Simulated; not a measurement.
in.yaml

```yaml
crystal:
  periodic: [false, false, false]
  atoms:
    - {symbol: Ta, position_ang: [0.000000, 0.000000, 1.477728]}
    - {symbol: N, position_ang: [0.000000, 0.000000, -0.230873]}
    - {symbol: H, position_ang: [0.000000, 0.000000, -1.246855]}
basis:
  gaussian: {orbitals: def2-SVP}
total_charge: 1
magnetization: {spin_polarized: true, initial_magnetization: 0}
hamiltonian: {xc: {name: PBE0}}
correlation: {method: bccd_t, electrons: outside_noble_gas, diis_vectors: 12}
scf: {lower_state_search: light}
```

```sh
$ dft run in.yaml --threads 1 --pin off --events-out ev --progress --plain --max-ram 2393MiB
```

The program prints:

```
512 factors; integrals over basis functions are off by at most 8.8e-4 eV
mean field evaluation 1: about -3015.8736 eV, gradient 7.9e1 eV
mean field evaluation 2: about -3015.9866 eV, gradient 7.9e1 eV
mean field evaluation 4: about -3038.8080 eV, gradient 2.8e1 eV
mean field evaluation 8: about -3044.0571 eV, gradient 6.9e-1 eV
mean field evaluation 16: about -3044.0881 eV, gradient 9.2e-4 eV
mean field evaluation 32: about -3044.6504 eV, gradient 1.2e0 eV
mean field evaluation 64: about -3044.6623 eV, gradient 1.1e0 eV
mean field -3044.68183494 eV, -111.8899936748 hartree, gradient 1.1e-6 eV, S^2 0.926385; 6 other end points of the search recorded, 0 dependent functions left out
5 core orbitals not correlated: weight in the atoms' cores, before any rotation towards them, 0.982 or more for the frozen orbitals, at most 0.011 for the correlated occupied ones
reference -3021.61413371 eV, -111.0422712903 hartree; 5, 5 occupied and 41, 41 virtual orbitals, 512 factors
second order -8.22191706 eV of doubles, -0.31169269 eV of singles
cycle   1  -6.73152704 eV  change     1.8e0 eV  update   2.1e-1
cycle   2  -7.49884096 eV  change   -7.7e-1 eV  update   1.6e-1
cycle   3  -7.62546906 eV  change   -1.3e-1 eV  update   3.6e-2
cycle   4  -7.65120060 eV  change   -2.6e-2 eV  update   1.9e-2
cycle   5  -7.67390788 eV  change   -2.3e-2 eV  update   1.2e-2
cycle   6  -7.68940022 eV  change   -1.5e-2 eV  update   8.6e-3
cycle   7  -7.69142950 eV  change   -2.0e-3 eV  update   5.7e-3
cycle   8  -7.69677430 eV  change   -5.3e-3 eV  update   3.8e-3
cycle   9  -7.70117149 eV  change   -4.4e-3 eV  update   2.8e-3
cycle  10  -7.70076204 eV  change    4.1e-4 eV  update   2.4e-3
cycle  11  -7.70157265 eV  change   -8.1e-4 eV  update   2.0e-3
cycle  12  -7.70414587 eV  change   -2.6e-3 eV  update   1.6e-3
cycle  13  -7.70450909 eV  change   -3.6e-4 eV  update   1.0e-3
cycle  14  -7.70456974 eV  change   -6.1e-5 eV  update   4.9e-4
cycle  15  -7.70481642 eV  change   -2.5e-4 eV  update   2.4e-4
cycle  16  -7.70487103 eV  change   -5.5e-5 eV  update   1.2e-4
cycle  17  -7.70481003 eV  change    6.1e-5 eV  update   5.8e-5
cycle  18  -7.70486490 eV  change   -5.5e-5 eV  update   2.8e-5
cycle  19  -7.70482253 eV  change    4.2e-5 eV  update   1.4e-5
cycle  20  -7.70482882 eV  change   -6.3e-6 eV  update   6.9e-6
perturbative correction -0.55483888 eV, -0.0203899529 hartree
WARN: the results are in doubt because among natural orbitals the method converges to other amplitudes
Total energy: -3029.87380141 eV, -111.3458084796 hartree
In doubt: among natural orbitals the method converges to other amplitudes
```

Ran on 1 thread of Arm Neoverse V1, shared host: 10 s wall, 0.18 GiB peak host memory.
